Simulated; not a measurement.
in.yaml

```yaml
crystal:
  periodic: [false, false, false]
  atoms:
    - {symbol: Si, position_ang: [0.000000, 0.000000, 0.000000]}
    - {symbol: P, position_ang: [0.000000, 0.000000, 4.227000]}
basis:
  gaussian: {orbitals: 6-31G}
total_charge: 1
magnetization: {spin_polarized: false}
correlation: {method: ccsd_t, electrons: outside_noble_gas}
```

```sh
$ dft run in.yaml --threads 1 --pin off --events-out ev --progress --plain --max-ram 2393MiB
```

Problem. Roughly how long does this take on 1 thread of AMD EPYC 9R45, shared host, and how much host memory?

Solution. 1.7 s wall and 0.08 GiB.

```
280 factors; integrals over basis functions are off by at most 1.8e-4 eV
mean field evaluation 1: about -17110.0986 eV, gradient 2.1e1 eV
mean field evaluation 2: about -17110.0996 eV, gradient 2.1e1 eV
mean field evaluation 4: about -17115.6552 eV, gradient 1.2e1 eV
mean field evaluation 8: about -17118.0521 eV, gradient 1.7e0 eV
mean field evaluation 16: about -17110.0987 eV, gradient 2.1e1 eV
mean field evaluation 32: about -17118.0719 eV, gradient 1.1e-1 eV
mean field evaluation 64: about -17118.0720 eV, gradient 1.2e-6 eV
mean field evaluation 96: about -17118.0713 eV, gradient 2.5e-1 eV
mean field evaluation 128: about -17116.7366 eV, gradient 1.1e0 eV
mean field evaluation 160: about -17116.2292 eV, gradient 7.3e-1 eV
...
mean field -17118.07204389 eV, -629.0775445668 hartree, gradient 5.2e-6 eV, S^2 0.000000; 21 other end points of the search recorded, 0 dependent functions left out; unrestricted orbitals would lower it
...
determinant -17118.07204389 eV, -629.0775445668 hartree, with singles and doubles -17121.29058056 eV, -629.1958236081 hartree
determinant -17117.15283245 eV, -629.0437641698 hartree, with singles and doubles -17121.02431458 eV, -629.1860385139 hartree
determinant -17116.73812153 eV, -629.0285238242 hartree, with singles and doubles -17120.67429533 eV, -629.1731755437 hartree
determinant -17116.48102029 eV, -629.0190755283 hartree, with singles and doubles -17119.98035305 eV, -629.1476736352 hartree
determinant -17116.41717073 eV, -629.0167291000 hartree, with singles and doubles -17118.47494346 eV, -629.0923508531 hartree
determinant -17116.19702960 eV, -629.0086390628 hartree, with singles and doubles -17118.35148082 eV, -629.0878136847 hartree
determinant -17116.13401208 eV, -629.0063232117 hartree, with singles and doubles -17118.20347756 eV, -629.0823746653 hartree
determinant -17116.10720911 eV, -629.0053382208 hartree, with singles and doubles -17118.16200292 eV, -629.0808505005 hartree
determinant -17118.07204389 eV, -629.0775445668 hartree, with singles and doubles -17121.76634669 eV, -629.2133076907 hartree
determinant -17117.15283245 eV, -629.0437641698 hartree, with singles and doubles -17122.11845788 eV, -629.2262475384 hartree
...
determinant -17116.43269951 eV, -629.0172997721 hartree, with singles and doubles -17120.96743277 eV, -629.1839481458 hartree
determinant -17116.43269951 eV, -629.0172997721 hartree, with singles and doubles -17122.02894614 eV, -629.2229580425 hartree
unrestricted determinant -17121.28180363 eV, -629.1955010617 hartree, S^2 2.0025
10 core orbitals not correlated: weight in the atoms' cores, before any rotation towards them, 1.000 or more for the frozen orbitals, at most 0.000 for the correlated occupied ones
reference -17116.43269951 eV, -629.0172997721 hartree; 4, 4 occupied and 12, 12 virtual orbitals, 280 factors
second order -5.89018173 eV of doubles, -0.00000000 eV of singles
...
cycle  23  -5.59640283 eV  change   -1.1e-3 eV  update   1.6e-4
cycle  24  -5.59622714 eV  change    1.8e-4 eV  update   8.6e-5
cycle  25  -5.59628011 eV  change   -5.3e-5 eV  update   4.2e-5
cycle  26  -5.59624633 eV  change    3.4e-5 eV  update   2.5e-5
cycle  27  -5.59621329 eV  change    3.3e-5 eV  update   1.8e-5
cycle  28  -5.59622693 eV  change   -1.4e-5 eV  update   9.0e-6
cycle  29  -5.59624808 eV  change   -2.1e-5 eV  update   6.6e-6
cycle  30  -5.59624501 eV  change    3.1e-6 eV  update   4.5e-6
cycle  31  -5.59624022 eV  change    4.8e-6 eV  update   2.4e-6
cycle  32  -5.59623830 eV  change    1.9e-6 eV  update   8.3e-7
perturbative correction -1.87530452 eV, -0.0689161700 hartree
WARN: the results are in doubt because among natural orbitals full CI differs from the method by +1.434 eV
Total energy: -17123.90424233 eV, -629.2918739063 hartree
In doubt: among natural orbitals full CI differs from the method by +1.434 eV
```

The determinant lies 1.64 eV above the lowest one of its kind in the log. The T1 diagnostic is 0.134, too large for the energy to be relied on.
